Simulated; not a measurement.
The input, for the program:

```yaml
crystal:
  periodic: [false, false, false]
  atoms:
    - {symbol: Se, position_ang: [0.000000, 0.000000, 0.000000]}
    - {symbol: Mg, position_ang: [0.000000, 0.000000, 9.858000]}
basis:
  gaussian: {orbitals: def2-mTZVP}
total_charge: 1
magnetization: {spin_polarized: false, initial_magnetization: 3}
hamiltonian: {pseudopotentials: {relativity: none}}
correlation: {active_space: {window: {electrons: 7, orbitals: 7}}}
```

```sh
$ dft run in.yaml --threads 1 --pin off --events-out ev --progress --plain --max-ram 2393MiB
```

The program prints:

```
472 factors; integrals over basis functions are off by at most 4.2e-5 eV
mean field evaluation 1: about -70726.8873 eV, gradient 1.3e1 eV
mean field evaluation 2: about -70726.8874 eV, gradient 1.3e1 eV
mean field evaluation 4: about -70727.1479 eV, gradient 7.1e0 eV
mean field evaluation 8: about -70727.4114 eV, gradient 3.9e-2 eV
mean field evaluation 16: about -70727.3925 eV, gradient 5.7e-2 eV
mean field evaluation 32: about -70727.4097 eV, gradient 2.4e-2 eV
mean field evaluation 64: about -70727.3925 eV, gradient 2.2e-6 eV
mean field -70727.40987541 eV, -2599.1843721609 hartree, gradient 4.2e-6 eV, S^2 3.750000; 7 other end points of the search recorded, 0 dependent functions left out
reference -70727.40987541 eV, -2599.1843721609 hartree; 24, 21 occupied and 26, 29 virtual orbitals, 472 factors
state -70728.11834722 eV, -2599.2104080199 hartree
Total energy: -70728.11834722 eV, -2599.2104080199 hartree
```

Natural occupations: 1.9897 1.9829 1.0021 1.0000 1.0000 0.0136 0.0117.

Ran on 1 thread of Arm Neoverse V2, shared host: 7 s wall, 0.21 GiB peak host memory.
